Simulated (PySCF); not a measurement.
Species: C₂H₃N₃.
Geometry (GFN2-xTB, Å), atoms numbered from 1 in this order:
```xyz
8
C2H3N3 angstrom
C     -1.0608    0.2335    0.0524
C      0.2061    0.7053   -0.1970
N      0.9945   -0.3788   -0.0150
N      0.2565   -1.4325    0.3199
N     -0.9654   -1.0747    0.3618
H     -2.0027    0.7396    0.0291
H      0.5844    1.6664   -0.4724
H      1.9964   -0.4494   -0.1034
```

Lines to be assigned: C 1s: 291.41 (area 1), 292.05 (area 1) eV; N 1s: 405.67 (area 1), 406.48 (area 1), 407.74 (area 1) eV.

The calculation used delta-SCF UKS SCAN, pcX-2 on the ionised atom, pcseg-1 elsewhere, spin-free X2C in PySCF 2.14.0. Geometry: GFN2-xTB; no solvent, vibrations or thermal averaging.

Question: Order the carbon atoms by C 1s binding energy.

Answer: 291.41 eV: C1 (aromatic CH next to a ring nitrogen); 292.05 eV: C2 (aromatic CH next to a ring nitrogen). The listed C 1s values span 0.64 eV, from C1 (bonded to N (aromatic in the SMILES), C (aromatic in the SMILES) and H) to C2 (bonded to N (aromatic in the SMILES), C (aromatic in the SMILES) and H).

Question: Which nitrogen gives which N 1s line?

Answer: 405.67 eV: N5 (pyridine-type nitrogen); 406.48 eV: N4 (pyridine-type nitrogen); 407.74 eV: N3 (pyrrole-type nitrogen). The listed N 1s values span 2.07 eV, from N5 (bonded to N (aromatic in the SMILES) and C (aromatic in the SMILES)) to N3 (bonded to N (aromatic in the SMILES), C (aromatic in the SMILES) and H). Summing the Pauling electronegativity differences to the bonded atoms, each weighted by its formal bond order, gives -0.74 for the lowest site and -1.58 for the highest; the largest sum, 0.00, belongs to N4, 1.26 eV below the top. The smallest sum, -1.58, belongs to N3, 2.07 eV above the lowest.

Bonded neighbours of each site: C1: N (aromatic in the SMILES), C (aromatic in the SMILES) and H; C2: N (aromatic in the SMILES), C (aromatic in the SMILES) and H; N3: N (aromatic in the SMILES), C (aromatic in the SMILES) and H; N4: 2 N (aromatic in the SMILES); N5: N (aromatic in the SMILES) and C (aromatic in the SMILES).

Question: Which effective nuclear charge Zeff reproduces each element's mean 1s value in the hydrogen-like formula E = 13.606 eV × Zeff²?

Answer: C (Z = 6): mean 291.7 eV, Zeff = 4.63, Z − Zeff = 1.37; N (Z = 7): mean 406.6 eV, Zeff = 5.47, Z − Zeff = 1.53. Means run over the listed sites, weighted by atom count.

Hardware: Arm Neoverse V2, one thread, shared host with 96 logical CPUs at a one-minute load of 30. Cost: 16 s wall, 0.37 GiB resident at most.
